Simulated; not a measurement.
Here is an input file for C3H4OS, SMILES C=CSC=O. Write the same calculation for the Python package.

```yaml
crystal:
  periodic: [false, false, false]
  atoms:
    - { symbol: C, position_ang: [-1.56591, -0.253, 0.49264] }
    - { symbol: C, position_ang: [-0.61091, 0.64751, 0.72363] }
    - { symbol: S, position_ang: [0.826, 0.22488, 1.71042] }
    - { symbol: C, position_ang: [1.77357, -0.27122, 0.27401] }
    - { symbol: O, position_ang: [2.47364, 0.54152, -0.30647] }
    - { symbol: H, position_ang: [-2.43325, 0.01424, -0.10208] }
    - { symbol: H, position_ang: [-1.48761, -1.25895, 0.89273] }
    - { symbol: H, position_ang: [-0.70303, 1.65105, 0.32075] }
    - { symbol: H, position_ang: [1.72749, -1.29604, -0.07784] }
basis:
  gaussian:
    orbitals: def2-SVP
hamiltonian:
  xc: hf
relax:
  f_tol: 0.005
  max_steps: 100
```

`opt_c3h4os.py`:
```python
import dft as az
import numpy as np
from rdkit import Chem
from rdkit.Chem import AllChem


def main() -> None:
    rd = Chem.AddHs(Chem.MolFromSmiles("C=CSC=O"))
    AllChem.EmbedMolecule(rd, randomSeed=701)
    AllChem.UFFOptimizeMolecule(rd)
    system = az.Crystal.molecule()
    for atom, xyz in zip(rd.GetAtoms(), rd.GetConformer().GetPositions()):
        system = system.atom(atom.GetSymbol(), xyz.round(5).tolist())

    base = (
        system.calculation()
        .basis(gaussian="def2-SVP")
        .functional("hf")
    )
    symbols = [site.symbol for site in system.cartesian_sites]
    start = np.array([site.position_ang for site in system.cartesian_sites], dtype=float)
    summary = base.relax(force_tolerance=0.005, max_steps=100).run(threads=1, backend="cpu").report
    end = np.array(summary["positions_ang"])

    for key in ("converged", "free_energy_ev", "reference_energy_ev", "n_frozen", "n_occupied", "n_virtual"):
        print(f"{key:22s} {summary[key]}")

    print("final positions (A) and the move of each atom")
    for symbol, xyz, old in zip(symbols, end, start):
        print(f"{symbol:2s} {xyz[0]:10.5f} {xyz[1]:10.5f} {xyz[2]:10.5f}   {np.linalg.norm(xyz - old):7.4f}")
    with open("c3h4os_opt.xyz", "w") as handle:
        handle.write(f"{len(symbols)}\nrelaxed C3H4OS\n")
        handle.writelines(f"{s:2s} {x:11.6f} {y:11.6f} {z:11.6f}\n" for s, (x, y, z) in zip(symbols, end))


if __name__ == "__main__":
    main()
```

```console
$ python opt_c3h4os.py
converged              True
free_energy_ev         -16000.620605818669
reference_energy_ev    -16000.620605818669
n_frozen               0
n_occupied             [23, 23]
n_virtual              [71, 71]
final positions (A) and the move of each atom
C    -1.81059   -0.30523    0.73279    0.3468
C    -0.66196    0.29446    0.47752    0.4334
S     0.78433    0.05564    1.47489    0.2930
C     2.04164    0.01798    0.22164    0.3978
O     3.18139   -0.11741    0.46775    1.2388
H    -2.69232   -0.07425    0.14862    0.3712
H    -1.91713   -1.03112    1.52925    0.8010
H    -0.58052    1.02331   -0.32102    0.9061
H     1.65516    0.13661   -0.80365    1.6076
```

Reading the output:
- Total energies depend on the basis set; only differences at equal settings carry meaning.
- The end point is the stationary point reached from this start; no frequency run checks that it is a minimum, and the basis set is modest.
- Timing: 65 s on 1 thread of Arm Neoverse V1 (shared host), peak memory 0.3 GiB.

(Lines on the test bed's own set-up are left out of the output.)
